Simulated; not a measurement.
Bulk modulus B0 (GPa) of 27 elemental solids other than molecular ones, computed with PBE (PAW) and with PBE0 (PAW). The set holds measured phases with no doubt noted on the run or the magnetic state but for the caveats below. 1 more of the class have both values but aren't in it, for one of these reasons: built or high-temperature cells, doubts on the run or the magnetic state, unlike cells, values of zero, layered or molecular crystals. Solids without a value at one level (not run, failed, or a magnetic order lost), or held back for tests, aren't counted.

All rows, in order of the shift (worked out from unrounded values):

| solid | PBE | PBE0 | shift (%) |
|---|---|---|---|
| bcc Fe | 197 | 170 | -13.8 |
| fcc Sr | 11.6 | 10.7 | -8.1 |
| fcc Cu | 141 | 130 | -7.4 |
| fcc Ag | 91.5 | 85.7 | -6.4 |
| bcc Ta | 194 | 185 | -4.8 |
| bcc Li | 13.9 | 13.3 | -4.1 |
| bcc K | 3.58 | 3.46 | -3.4 |
| bcc Rb | 2.78 | 2.70 | -3.0 |
| bcc Ba | 8.70 | 8.45 | -2.9 |
| bcc Na | 7.77 | 7.55 | -2.8 |
| bcc Cs | 1.96 | 1.94 | -0.9 |
| fcc Ca | 17.4 | 17.9 | +3.4 |
| fcc Pd | 168 | 176 | +4.8 |
| fcc Au | 139 | 148 | +6.0 |
| fcc Al | 76.9 | 83.2 | +8.2 |
| diamond | 433 | 471 | +8.6 |
| fcc Pt | 248 | 270 | +9.0 |
| bcc W | 303 | 336 | +10.8 |
| fcc Pb | 39.2 | 43.5 | +11.1 |
| diamond-structure Si | 88.7 | 99.4 | +12.1 |
| bcc Mo | 259 | 292 | +12.9 |
| fcc Ir | 347 | 397 | +14.4 |
| fcc Rh | 257 | 294 | +14.6 |
| bcc V | 182 | 211 | +15.8 |
| bcc Nb | 169 | 197 | +16.3 |
| grey tin (α-Sn) | 35.1 | 43.8 | +25 |
| diamond-structure Ge | 59.0 | 74.1 | +26 |

The shift from PBE to PBE0 has a median of +6.0 %, and eight in ten lie between -6.8 % and +16.0 %; PBE0 is the larger in 16 of 27. Each level is at its own cell, so the shift holds the change of volume too.

The program's runs of these crystals have no spin polarisation, but for bcc Fe. A magnetic state wasn't tried for fcc Pd, bcc V, fcc Pt, fcc Rh with meta-GGA or hybrid levels, which favour moments.

Density-functional runs with spin start from parallel moments for bcc Fe.

Spin–orbit coupling is left out, also for the solids with elements from indium on (bcc Ta, fcc Pt, bcc Ba, grey tin (α-Sn), bcc W, fcc Ir, bcc Cs, fcc Pb, fcc Au); its size isn't shown.

Each level is taken at its own relaxed cell. Caveats: the gap of the solid is closed in this run (PBE: diamond-structure Ge). The program's density-functional and Hartree–Fock values are scalar-relativistic unless marked +SOC, with PAW data made under PBE.
